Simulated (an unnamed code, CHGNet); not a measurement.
## Chalcopyrite ZnSnP2: properties by level of theory

```json
[
 {"level (code)": "CHGNet-r²SCAN (CHGNet)", "lattice parameter a (Å)": "5.638", "c axis length (Å)": "11.383"},
 {"level (code)": "LDA (unnamed code)", "lattice parameter a (Å)": "___", "c axis length (Å)": "___"},
 {"level (code)": "BLYP (unnamed code)", "lattice parameter a (Å)": "5.816", "c axis length (Å)": "___"},
 {"level (code)": "PBE (unnamed code)", "lattice parameter a (Å)": "5.702", "c axis length (Å)": "___"},
 {"level (code)": "HSE06 (unnamed code)", "lattice parameter a (Å)": "5.668", "c axis length (Å)": "11.347"}
]
```

**Question.** Complete the blanks.

**Answer.** 
- LDA (unnamed code), lattice parameter a (Å): 5.571
- LDA (unnamed code), c axis length (Å): 11.182
- BLYP (unnamed code), c axis length (Å): 11.658
- PBE (unnamed code), c axis length (Å): 11.435

Caveats: the relaxation could not lower the start's symmetry, so the cell can be a saddle point above a distorted one (CHGNet-r²SCAN, LDA, BLYP, PBE, HSE06). The unnamed code's density-functional and Hartree–Fock values are scalar-relativistic unless marked +SOC, with PAW data made under PBE.

Computed values are for the static lattice.
